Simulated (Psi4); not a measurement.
# MgCl2 (SMILES [Cl][Mg][Cl]) at CAM-B3LYP/cc-pVTZ (sweep point 3)

What is the vertical singlet–triplet gap of MgCl2 at CAM-B3LYP/cc-pVTZ (sweep point 3)? 

The results are computed with Psi4 1.11.

4 further runs of the same task are left out: 4 set aside as unsound or not needed.

**1. The system as given**

The species is MgCl2 (3 atoms), meant as a singlet with charge 0. SMILES: `[Cl][Mg][Cl]`. Geometry: relaxed at PBE0-D4/def2-TZVP.

Bond lengths: Cl1–Mg2 2.169 Å, Mg2–Cl3 2.169 Å. Angles: Cl1–Mg2–Cl3 179.9°.

**2. A single-point energy at CAM-B3LYP/cc-pVTZ (sweep point 3)**

Input file calc.in:

```
memory 1600 mb

molecule {
  0 1
  Cl     0.87721087     3.86033253     0.88665950
  Mg    -0.00963760    -0.04006219    -0.00888171
  Cl    -0.88836025    -3.94272459    -0.90253320
  units bohr
  symmetry c1
}

set {
  basis cc-pVTZ
  reference rks
  puream true
  scf_type pk
  dft_radial_points 35
  dft_spherical_points 110
}

energy('cam-b3lyp')
```

Command:

```console
$ psi4 -i calc.in -o calc.out -n 1
```

calc.out:

```text
[...]
  Running in c1 symmetry.
[...]
  Nuclear repulsion =  134.789972198390871
[...]
  Multiplicity = 1
[...]
  Nalpha       = 23
  Nbeta        = 23
[...]
    Number of basis functions: 102
[...]
   @RKS iter   1: -1120.61259394281706   -4.85184e-01   4.39405e-03 ADIIS/DIIS
[...]
   @RKS iter   6: -1120.70828272337098   -3.15940e-07   9.66824e-07 DIIS
[...]
    Orbital Energies [Eh]
    ---------------------
    Doubly Occupied:
       1A   -101.600137     2A   -101.600136     3A    -46.978266
       4A     -9.507857     5A     -9.507852     6A     -7.267327
       7A     -7.267325     8A     -7.264921     9A     -7.264921
      10A     -7.264920    11A     -7.264920    12A     -3.253342
      13A     -1.998811    14A     -1.998811    15A     -1.993445
      16A     -0.871022    17A     -0.866917    18A     -0.437890
      19A     -0.409242    20A     -0.386236    21A     -0.386236
      22A     -0.380960    23A     -0.380960
[...]
  @RKS Final Energy: -1120.70828272337098
   => Energetics <=
    Nuclear Repulsion Energy =            134.7899721983908705
    One-Electron Energy =               -1820.0411199305185619
    Two-Electron Energy =                 620.3983120240139897
    DFT Exchange-Correlation Energy =     -55.8554470152571341
    Empirical Dispersion Energy =           0.0000000000000000
    VV10 Nonlocal Energy =                  0.0000000000000000
    Total Energy =                      -1120.7082827233707576
[...]
 Multipole Moments:
 ------------------------------------------------------------------------------------
     Multipole            Electronic (a.u.)      Nuclear  (a.u.)        Total (a.u.)
 ------------------------------------------------------------------------------------
 L = 1.  Multiply by 2.5417464519 to convert [e a0] to [Debye]
 Dipole X            :         -0.0032476           -0.0010543           -0.0043019
 Dipole Y            :          0.0008934            0.0002905            0.0011839
 Dipole Z            :          0.0000000           -0.0000000            0.0000000
 Magnitude           :                                                    0.0044618
[...]
```

Wall time 29 s (1 thread of Intel Xeon Platinum 8488C (Sapphire Rapids), shared host); peak memory 0.9 GiB.

**3. The triplet, same level**

Input file calc.inp:

```
memory 1.6 GB

molecule {
  0 3
  Cl     0.87721087     3.86033253     0.88665950
  Mg    -0.00963760    -0.04006219    -0.00888171
  Cl    -0.88836025    -3.94272459    -0.90253320
  units au
  symmetry c1
}

set {
  basis cc-pVTZ
  reference uks
  puream true
  scf_type pk
  dft_radial_points 35
  dft_spherical_points 110
  maxiter 150
}

e, wfn = energy('cam-b3lyp', return_wfn=True)
```

Command:

```console
$ psi4 calc.inp calc.out -n 1
```

calc.out:

```text
[...]
  Running in c1 symmetry.
[...]
  Nuclear repulsion =  134.789972198390871
[...]
  Multiplicity = 3
[...]
  Nalpha       = 24
  Nbeta        = 22
[...]
    Number of basis functions: 102
[...]
   @UKS iter   1: -1120.44424392480641   -3.16834e-01   3.13937e-03 DIIS/ADIIS
[...]
   @UKS iter   8: -1120.48811988110128   -1.99383e-07   5.67151e-07 DIIS
[...]
   @S^2 Observed:                2.007461796E+00
[...]
    Orbital Energies [Eh]
    ---------------------
    Alpha Occupied:
       1A   -101.661191     2A   -101.661189     3A    -46.941252
       4A     -9.568571     5A     -9.568568     6A     -7.334519
       7A     -7.334516     8A     -7.324551     9A     -7.324548
      10A     -7.322709    11A     -7.322706    12A     -3.218233
      13A     -1.961554    14A     -1.961287    15A     -1.961055
      16A     -0.932201    17A     -0.929061    18A     -0.478869
      19A     -0.457482    20A     -0.456851    21A     -0.454287
      22A     -0.429737    23A     -0.425812    24A     -0.171787
    Alpha Virtual:
      25A     -0.003725    26A      0.001603    27A      0.047322
[...]
  @UKS Final Energy: -1120.48811988110128
   => Energetics <=
    Nuclear Repulsion Energy =            134.7899721983908705
    One-Electron Energy =               -1818.4603455065712296
    Two-Electron Energy =                 618.9634211761411962
    DFT Exchange-Correlation Energy =     -55.7811677490619147
    Empirical Dispersion Energy =           0.0000000000000000
    VV10 Nonlocal Energy =                  0.0000000000000000
    Total Energy =                      -1120.4881198811010563
[...]
 Multipole Moments:
 ------------------------------------------------------------------------------------
     Multipole            Electronic (a.u.)      Nuclear  (a.u.)        Total (a.u.)
 ------------------------------------------------------------------------------------
 L = 1.  Multiply by 2.5417464519 to convert [e a0] to [Debye]
 Dipole X            :          0.0047635           -0.0010543            0.0037092
 Dipole Y            :         -0.0012867            0.0002905           -0.0009962
 Dipole Z            :          0.0000000           -0.0000000            0.0000000
 Magnitude           :                                                    0.0038407
[...]
```

It took 31 s on 1 thread of Intel Xeon Platinum 8488C (Sapphire Rapids), shared host; peak memory 0.91 GiB.

**4. What came out**

At CAM-B3LYP/cc-pVTZ (sweep point 3):

| quantity | value |
| --- | --- |
| singlet: total energy | -1120.70828 Eh |
| singlet: dipole moment | 0.01 D |
| singlet: HOMO energy | -10.37 eV |
| singlet: LUMO energy | -1.03 eV |
| singlet: HOMO–LUMO gap | 9.33 eV |
| triplet: total energy | -1120.48812 Eh |
| triplet: dipole moment | 0.01 D |
| triplet: HOMO energy (highest over α and β) | -4.67 eV |
| triplet: ⟨S²⟩ | 2.007 |
| vertical energy of the triplet above the singlet | 5.991 eV |

In words: At this shape the triplet lies 5.99 eV (578 kJ/mol) above the singlet.
